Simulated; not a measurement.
The input, for the program:

```yaml
crystal:
  periodic: [false, false, false]
  atoms:
    - {symbol: Ga, position_ang: [0.001150, 0.022468, 1.245591]}
    - {symbol: As, position_ang: [0.000317, -0.041588, -1.194276]}
    - {symbol: H, position_ang: [0.048281, 1.418710, 1.988542]}
    - {symbol: H, position_ang: [-0.054496, -1.377762, 1.971840]}
    - {symbol: H, position_ang: [-0.096880, 1.496132, -1.350429]}
basis:
  gaussian: {orbitals: cc-pVDZ}
magnetization: {spin_polarized: true, initial_magnetization: 1}
correlation: {method: ccsdt_q, electrons: outside_noble_gas}
```

```sh
$ dft run in.yaml --threads 1 --pin off --events-out ev --progress --plain --max-ram 2393MiB
```

Log:

```
1387 factors; integrals over basis functions are off by at most 1.9e-7 eV
mean field evaluation 1: about -113174.6176 eV, gradient 7.4e0 eV
mean field evaluation 2: about -113174.6368 eV, gradient 7.4e0 eV
mean field evaluation 4: about -113175.3048 eV, gradient 6.8e-1 eV
mean field evaluation 8: about -113175.3119 eV, gradient 3.0e-3 eV
mean field evaluation 16: about -113174.4009 eV, gradient 4.3e0 eV
mean field evaluation 32: about -113173.8295 eV, gradient 7.9e-2 eV
mean field evaluation 64: about -113170.3993 eV, gradient 1.7e-2 eV
mean field evaluation 96: about -113173.8300 eV, gradient 3.8e-3 eV
mean field -113175.31189271 eV, -4159.1159990755 hartree, gradient 6.1e-6 eV, S^2 0.760117; 3 other end points of the search recorded, 0 dependent functions left out
determinant -113175.31189271 eV, -4159.1159990755 hartree, with singles and doubles -113180.52168595 eV, -4159.3074554458 hartree
determinant -113173.82996175 eV, -4159.0615391172 hartree, with singles and doubles -113179.17750745 eV, -4159.2580577969 hartree
28 core orbitals not correlated: weight in the atoms' cores, before any rotation towards them, 0.998 or more for the frozen orbitals, at most 0.001 for the correlated occupied ones
reference -113175.31189271 eV, -4159.1159990755 hartree; 6, 5 occupied and 35, 36 virtual orbitals, 1387 factors
second order -4.20452198 eV of doubles, -0.00000000 eV of singles
cycle   1  -4.92758185 eV  change   -7.2e-1 eV  update   7.5e-2
cycle   2  -5.31694077 eV  change   -3.9e-1 eV  update   3.2e-2
cycle   3  -5.35941079 eV  change   -4.2e-2 eV  update   1.3e-2
cycle   4  -5.36180307 eV  change   -2.4e-3 eV  update   5.9e-3
cycle   5  -5.36344930 eV  change   -1.6e-3 eV  update   2.5e-3
cycle   6  -5.36230157 eV  change    1.1e-3 eV  update   1.2e-3
cycle   7  -5.36231226 eV  change   -1.1e-5 eV  update   5.1e-4
cycle   8  -5.36273104 eV  change   -4.2e-4 eV  update   2.5e-4
cycle   9  -5.36273995 eV  change   -8.9e-6 eV  update   1.2e-4
cycle  10  -5.36264644 eV  change    9.4e-5 eV  update   6.9e-5
cycle  11  -5.36266143 eV  change   -1.5e-5 eV  update   4.5e-5
cycle  12  -5.36268832 eV  change   -2.7e-5 eV  update   3.2e-5
cycle  13  -5.36272095 eV  change   -3.3e-5 eV  update   2.0e-5
cycle  14  -5.36271662 eV  change    4.3e-6 eV  update   1.3e-5
cycle  15  -5.36269817 eV  change    1.8e-5 eV  update   7.4e-6
cycle  16  -5.36269703 eV  change    1.1e-6 eV  update   3.6e-6
cycle  17  -5.36269839 eV  change   -1.4e-6 eV  update   1.9e-6
cycle  18  -5.36269987 eV  change   -1.5e-6 eV  update   1.1e-6
cycle  19  -5.36270093 eV  change   -1.1e-6 eV  update   6.1e-7
perturbative correction -0.00652891 eV, -0.0002399330 hartree
Total energy: -113180.68112256 eV, -4159.3133146329 hartree
```

Ran on 1 thread of Arm Neoverse V1, shared host: 60 s wall, 0.52 GiB peak host memory.
